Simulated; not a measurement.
Input (CCSD(T)/aug-cc-pVDZ):

Input:
```yaml
crystal:
  periodic: [false, false, false]
  atoms:
    - {symbol: N, position_ang: [-0.00000000, -0.00000000, -0.67553048]}
    - {symbol: O, position_ang: [0.00000000, 0.00000000, 0.59108917]}
basis:
  gaussian:
    orbitals: aug-cc-pVDZ
total_charge: -1
magnetization: {spin_polarized: true, initial_magnetization: 2}
correlation: {method: ccsd_t, electrons: outside_noble_gas}
output: {forces: true}
```

End of the output:

```
cycle   6  -9.54077844 eV  change   -1.8e-3 eV  update   2.0e-3
cycle   7  -9.54132734 eV  change   -5.5e-4 eV  update   1.3e-3
cycle   8  -9.54136857 eV  change   -4.1e-5 eV  update   4.4e-4
cycle   9  -9.54142747 eV  change   -5.9e-5 eV  update   1.7e-4
cycle  10  -9.54135357 eV  change    7.4e-5 eV  update   5.6e-5
cycle  11  -9.54138163 eV  change   -2.8e-5 eV  update   2.2e-5
cycle  12  -9.54139040 eV  change   -8.8e-6 eV  update   6.9e-6
cycle  13  -9.54139440 eV  change   -4.0e-6 eV  update   2.7e-6
cycle  14  -9.54139528 eV  change   -8.8e-7 eV  update   9.9e-7
perturbative correction -0.35887048 eV, -0.0131882468 hartree
the calculation of the forces begins
Total energy: -3527.22984047 eV, -129.6233057950 hartree
Atom 0 at    -0.000000    -0.000000    -0.675530 Å, force    -0.000000     0.000000    -0.874903 eV/Å
Atom 1 at     0.000000     0.000000     0.591089 Å, force    -0.000000    -0.000000     0.874903 eV/Å
Dipole moment:    -0.000000     0.000000     0.204572 e Å
```
